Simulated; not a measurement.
`CC(N)F` + NH₃ → `CC(N)N` + H–F  (substitution at a C–F bond)

Computed with an electronic-structure code on PBE0-D4/def2-TZVP structures; ΔE is electronic, products minus reactants. CCSD(T)/CBS is the MP2 limit (def2-TZVPP, def2-QZVPP) plus CCSD(T) − MP2 in def2-TZVPP, frozen cores. This one scheme is used for every species. DFT in def2-TZVPP. HSE06 is defined as in plane-wave codes. Each species was taken in one conformer, which may not be the lowest.

CCSD(T)/CBS gives +16.6 kJ/mol.

Question: Another level gave +41.7 kJ/mol. Which?
A. HSE06-D4/def2-TZVPP
B. BLYP/def2-TZVPP
C. MP2/def2-TZVPP
D. BLYP-D4/def2-TZVPP

Answer: B. BLYP 41.7, HSE06-D4 24.2, BLYP-D4 32.8, MP2/def2-TZVPP 12.7 kJ/mol.

Question: What do rigid-rotor, harmonic-oscillator terms from PBE0-D4/def2-TZVP frequencies (298.15 K, 1 bar) make of the CCSD(T)/CBS value? (Best estimate.)

Answer: Computed: ΔZPE = -0.7 kJ/mol, ΔH = +16.0 kJ/mol, ΔS = -11 J/(mol·K), ΔG = +19.4 kJ/mol.

Largest T1 diagnostic among the species: 0.010.

At CCSD(T), def2-SVP lies +7.8 kJ/mol from the extrapolated value and def2-TZVPP +2.4 kJ/mol. From r2SCAN to r2SCAN0 (25 % exact exchange), in def2-TZVPP and without D4, ΔE moves by −4.9 kJ/mol. Leaving LDA and LC-ωPBE aside and taking each functional with its dispersion term where it has one, the values, not all of them listed here, spread over 14.4 kJ/mol, from PBE-QIDH to B97M-V. LDA lies −7.3 kJ/mol from PBE without D4.

CCSD(T)/CBS has its own doubt, a few kJ/mol and more with outer-core shells, so smaller differences from it don't rank the levels.

Wall times of runs on species here (2 to 12 atoms): BLYP-D4/def2-TZVPP single point (4 runs), 0.15 to 3.4 s each; LC-wPBE/def2-TZVPP single point (3 runs), 0.75 to 4.1 s each; PBE0-D4/def2-TZVP relaxation (4 runs), 0.76 to 26 s each; PBE0-D4/def2-TZVP vibrational analysis (4 runs), 1.2 s to 3.5 min each. They ran on 2 threads of various AMD EPYC, Arm Neoverse and Intel Xeon processors (where recorded). Some hosts were shared with other jobs. The program was a development build.
